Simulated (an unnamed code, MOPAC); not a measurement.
System: CN (charge 0, doublet). SMILES: [C]#N

Atoms: C1, N2. Bonds: C1-N2.

Bond lengths (Å) and angles (degrees) optimised at AM1 with MOPAC; PM3 with MOPAC; HF/6-31G* with the unnamed code; PBE/6-31G* with the unnamed code, each started from the B3LYP-D3(BJ)/def2-TZVP structure (unnamed code) of the last column. A row stands for all coordinates that are equal there. 6-31G* holds six Cartesian d functions. The HF run is unrestricted and strongly spin-contaminated (⟨S²⟩ = 1.13, against 0.75 for a pure doublet), so its match with B3LYP here doesn't show that HF describes this radical well.

```json
[
 {"coordinate": "C1-N2", "AM1": "1.149", "PM3": "1.157", "HF/6-31G*": "1.162", "PBE/6-31G*": "1.185", "B3LYP-D3(BJ)/def2-TZVP": "1.162"}
]
```

Mean signed difference of all 1 bond lengths from B3LYP-D3(BJ)/def2-TZVP: AM1 -0.013 Å, PM3 -0.006 Å, HF/6-31G* 0.000 Å, PBE/6-31G* 0.023 Å.
